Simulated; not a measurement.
## Nudged elastic band run: CH7FSi

Input:

```yaml
crystal:
  periodic: [false, false, false]
  atoms:
    - { symbol: Si, position_ang: [0.215238, -0.027497, 0.237954] }
    - { symbol: C, position_ang: [0.349023, -0.130993, 2.111129] }
    - { symbol: H, position_ang: [-0.662892, -0.212977, 2.53588] }
    - { symbol: H, position_ang: [0.936099, -1.010036, 2.419825] }
    - { symbol: H, position_ang: [0.831517, 0.768361, 2.525698] }
    - { symbol: H, position_ang: [1.530407, 0.242435, -0.412546] }
    - { symbol: H, position_ang: [-0.690823, 1.113473, -0.139972] }
    - { symbol: H, position_ang: [-0.365406, -1.26926, -0.344748] }
    - { symbol: F, position_ang: [-2.812212, 0.261803, 1.225609] }
    - { symbol: H, position_ang: [-2.32015, 0.816992, 0.664371] }
basis:
  gaussian: { orbitals: def2-SVP }
hamiltonian:
  xc: b3lyp
neb:
  order_check: false
  images: 9
  f_tol: 0.05
  max_iterations: 60
  initial_path: linear
  final_atoms:
    - { symbol: Si, position_ang: [-0.51522406, 0.21918705, -1.38456745] }
    - { symbol: C, position_ang: [-0.06739868, -0.11848432, 3.50692899] }
    - { symbol: H, position_ang: [-0.94800936, -0.23994462, 4.15431505] }
    - { symbol: H, position_ang: [0.52103573, -1.04771505, 3.51591695] }
    - { symbol: H, position_ang: [0.55141505, 0.70744178, 3.88671097] }
    - { symbol: H, position_ang: [0.87931728, 0.71782607, -1.51964366] }
    - { symbol: H, position_ang: [-1.40775286, 0.90508746, -2.35633598] }
    - { symbol: H, position_ang: [-0.56614807, -1.25346558, -1.58428073] }
    - { symbol: F, position_ang: [-1.04398279, 0.55737217, 0.12281598] }
    - { symbol: H, position_ang: [-0.39245125, 0.10499603, 2.48133988] }
```

Launched with:

```bash
$ dft run input.yaml --threads 1 --pin off --max-ram 2048MiB --backend cpu --events-out ev --progress --plain --runs-dir out
```

Output, in part (warnings, iteration lines, the closing report on the highest movable image, with atoms numbered from 0):

```
NEB end point (image 0): max|allowed force component| = 1.496e-2 eV/Å (the criterion of neb.relax_end_points is 1.000e-2)
NEB end point (image 10): max|allowed force component| = 2.593e-2 eV/Å (the criterion of neb.relax_end_points is 1.000e-2)
NEB iter   1: max|band force component| = 5.344e0 eV/Å  barrier→ = 7.0543 eV  barrier← = 8.4106 eV  Δτ_max = 0.2000 Å  (274 SCF iters)
NEB iter   2: max|band force component| = 4.791e0 eV/Å  barrier→ = 5.6749 eV  barrier← = 7.0312 eV  Δτ_max = 0.2000 Å  (252 SCF iters)
NEB iter   3: max|band force component| = 1.443e1 eV/Å  barrier→ = 4.1295 eV  barrier← = 5.4858 eV  Δτ_max = 0.1016 Å  (245 SCF iters)
NEB iter   4: max|band force component| = 8.098e0 eV/Å  barrier→ = 3.6164 eV  barrier← = 4.9728 eV  Δτ_max = 0.2000 Å  (228 SCF iters)
NEB iter   5: max|band force component| = 3.476e0 eV/Å  barrier→ = 2.9826 eV  barrier← = 4.3389 eV  Δτ_max = 0.2000 Å  (228 SCF iters)
NEB iter   6: max|band force component| = 3.502e0 eV/Å  barrier→ = 2.3754 eV  barrier← = 3.7318 eV  Δτ_max = 0.1012 Å  (234 SCF iters)
NEB iter   7: max|band force component| = 3.361e0 eV/Å  barrier→ = 1.8863 eV  barrier← = 3.2426 eV  Δτ_max = 0.2000 Å  (222 SCF iters)
NEB iter   8: max|band force component| = 2.982e0 eV/Å  barrier→ = 1.7869 eV  barrier← = 3.1432 eV  Δτ_max = 0.2000 Å  (224 SCF iters)
NEB iter   9: max|band force component| = 9.668e-1 eV/Å  barrier→ = 1.8698 eV  barrier← = 3.2261 eV  Δτ_max = 0.2000 Å  (217 SCF iters)
NEB iter  10: max|band force component| = 2.715e0 eV/Å  barrier→ = 1.7404 eV  barrier← = 3.0967 eV  Δτ_max = 0.1010 Å  (212 SCF iters)
NEB iter  11: max|band force component| = 1.660e0 eV/Å  barrier→ = 1.4709 eV  barrier← = 2.8272 eV  Δτ_max = 0.0992 Å  (206 SCF iters)
NEB iter  12: max|band force component| = 1.185e0 eV/Å  barrier→ = 1.2045 eV  barrier← = 2.5608 eV  Δτ_max = 0.1002 Å  (200 SCF iters)
NEB iter  13: max|band force component| = 9.904e-1 eV/Å  barrier→ = 1.1886 eV  barrier← = 2.5449 eV  CI = image 3  Δτ_max = 0.2000 Å  (201 SCF iters)
NEB iter  14: max|band force component| = 9.086e-1 eV/Å  barrier→ = 1.2646 eV  barrier← = 2.6209 eV  CI = image 3  Δτ_max = 0.1948 Å  (209 SCF iters)
NEB iter  15: max|band force component| = 2.042e0 eV/Å  barrier→ = 1.5484 eV  barrier← = 2.9048 eV  CI = image 3  Δτ_max = 0.1003 Å  (207 SCF iters)
NEB iter  16: max|band force component| = 1.736e0 eV/Å  barrier→ = 1.6045 eV  barrier← = 2.9608 eV  CI = image 3  Δτ_max = 0.2000 Å  (194 SCF iters)
NEB iter  17: max|band force component| = 9.074e-1 eV/Å  barrier→ = 1.6284 eV  barrier← = 2.9847 eV  CI = image 3  Δτ_max = 0.1981 Å  (213 SCF iters)
NEB iter  18: max|band force component| = 5.482e-1 eV/Å  barrier→ = 1.6646 eV  barrier← = 3.0209 eV  CI = image 3  Δτ_max = 0.0814 Å  (210 SCF iters)
NEB iter  19: max|band force component| = 1.172e-1 eV/Å  barrier→ = 1.6582 eV  barrier← = 3.0145 eV  CI = image 3  Δτ_max = 0.1131 Å  (197 SCF iters)
NEB iter  20: max|band force component| = 1.935e-1 eV/Å  barrier→ = 1.6565 eV  barrier← = 3.0128 eV  CI = image 3  Δτ_max = 0.0567 Å  (199 SCF iters)
NEB iter  21: max|band force component| = 6.058e-2 eV/Å  barrier→ = 1.6549 eV  barrier← = 3.0112 eV  CI = image 3  Δτ_max = 0.0692 Å  (196 SCF iters)
NEB iter  22: max|band force component| = 6.911e-2 eV/Å  barrier→ = 1.6542 eV  barrier← = 3.0106 eV  CI = image 3  Δτ_max = 0.0347 Å  (198 SCF iters)
NEB iter  23: max|band force component| = 5.384e-2 eV/Å  barrier→ = 1.6540 eV  barrier← = 3.0103 eV  CI = image 3  Δτ_max = 0.0346 Å  (196 SCF iters)
NEB iter  24: max|band force component| = 2.637e-2 eV/Å  barrier→ = 1.6538 eV  barrier← = 3.0101 eV  CI = image 3  Δτ_max = 0.0000 Å  (404 SCF iters)
Total energy: -11739.23411221 eV, -431.4088964851 hartree
Atom 0 at    -0.335708    -0.043520     0.027271 Å, force     0.002177     0.011375    -0.013619 eV/Å
Atom 1 at     0.055237     0.139902     2.157511 Å, force     0.012026     0.014934     0.010265 eV/Å
Atom 2 at    -0.540065     0.245888     3.088037 Å, force    -0.006461    -0.000085    -0.004443 eV/Å
Atom 3 at     0.638103    -0.784588     2.267269 Å, force    -0.003249    -0.001366    -0.001990 eV/Å
Atom 4 at     0.722356     1.011425     2.114121 Å, force     0.001825    -0.004066    -0.004904 eV/Å
Atom 5 at     1.163403    -0.118349    -0.093480 Å, force     0.004117    -0.002051    -0.000229 eV/Å
Atom 6 at    -0.655314     1.173748    -0.764894 Å, force     0.003965    -0.011366     0.008549 eV/Å
Atom 7 at    -0.766292    -1.367194    -0.493405 Å, force    -0.000352     0.004868     0.002095 eV/Å
Atom 8 at    -2.093311     0.132623     0.871692 Å, force    -0.027175     0.001554    -0.007697 eV/Å
Atom 9 at    -1.177608     0.162367     1.649078 Å, force     0.013128    -0.013797     0.011975 eV/Å
Dipole moment:     0.273969     0.013944     0.313466 e Å
```

The forces met the threshold. Neighbouring images differ by up to 1.6 eV, so the band resolves the path poorly. Another band between the same ends (9 images) ends at a top of the same energy, where a vibrational analysis finds 1 clearly imaginary mode. The orbitals stay closed-shell, which can raise the energy where a bond breaks towards radicals; this wasn't checked here.

Final band (atoms are numbered from 1 in the order of the input):

```json
{"image": "0", "path coordinate (Å)": "0.00", "energy (eV)": "0.00", "Si1–C2 (Å)": "1.88", "F9–H10 (Å)": "0.93", "Si1–F9 (Å)": "3.20"}
{"image": "1", "path coordinate (Å)": "0.97", "energy (eV)": "0.09", "Si1–C2 (Å)": "1.89", "F9–H10 (Å)": "0.93", "Si1–F9 (Å)": "3.13"}
{"image": "2", "path coordinate (Å)": "1.94", "energy (eV)": "0.35", "Si1–C2 (Å)": "1.93", "F9–H10 (Å)": "0.94", "Si1–F9 (Å)": "2.65"}
{"image": "3", "path coordinate (Å)": "2.92", "energy (eV)": "1.65", "Si1–C2 (Å)": "2.17", "F9–H10 (Å)": "1.20", "Si1–F9 (Å)": "1.96"}
{"image": "4", "path coordinate (Å)": "3.75", "energy (eV)": "0.09", "Si1–C2 (Å)": "2.71", "F9–H10 (Å)": "1.65", "Si1–F9 (Å)": "1.69"}
{"image": "5", "path coordinate (Å)": "4.58", "energy (eV)": "-0.98", "Si1–C2 (Å)": "3.22", "F9–H10 (Å)": "1.91", "Si1–F9 (Å)": "1.64"}
{"image": "6", "path coordinate (Å)": "5.41", "energy (eV)": "-1.30", "Si1–C2 (Å)": "3.72", "F9–H10 (Å)": "2.29", "Si1–F9 (Å)": "1.63"}
{"image": "7", "path coordinate (Å)": "6.25", "energy (eV)": "-1.34", "Si1–C2 (Å)": "4.03", "F9–H10 (Å)": "2.46", "Si1–F9 (Å)": "1.63"}
{"image": "8", "path coordinate (Å)": "7.08", "energy (eV)": "-1.35", "Si1–C2 (Å)": "4.28", "F9–H10 (Å)": "2.48", "Si1–F9 (Å)": "1.63"}
{"image": "9", "path coordinate (Å)": "7.91", "energy (eV)": "-1.35", "Si1–C2 (Å)": "4.61", "F9–H10 (Å)": "2.48", "Si1–F9 (Å)": "1.63"}
{"image": "10", "path coordinate (Å)": "8.74", "energy (eV)": "-1.36", "Si1–C2 (Å)": "4.92", "F9–H10 (Å)": "2.49", "Si1–F9 (Å)": "1.63"}
```

The run took 9.7 min on 1 thread of Arm Neoverse V1 (shared host), peak memory 0.17 GiB.
